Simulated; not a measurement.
Results of RPBE (PAW) for wurtzite ZnSe (metastable phase).

Run with plane-wave cutoff 520 eV, 12×12×6 k mesh (along the axes of the cell as run), Fermi–Dirac smearing 0.01 eV, scalar-relativistic PAW data made under PBE.

Properties against volume (c/a stays at 1.642):

Shape and atoms are relaxed at each volume.

```csv
V (Å³/atom),P (GPa),direct gap at Γ (eV)
23.538,2.24,1.366
24.028,1.06,1.286
24.518,0.00,1.207
25.009,-0.95,1.131
25.499,-1.79,1.060
```

A straight line through the gaps at Γ against ln V gives a volume deformation potential dE_g(Γ)/d ln V of -3.8 eV: the gap at Γ widens under compression.

Note: the volume lies 9 % above that of the published cell; the bulk modulus comes from volumes at which shape and atoms were relaxed.

Spin–orbit coupling is not included.
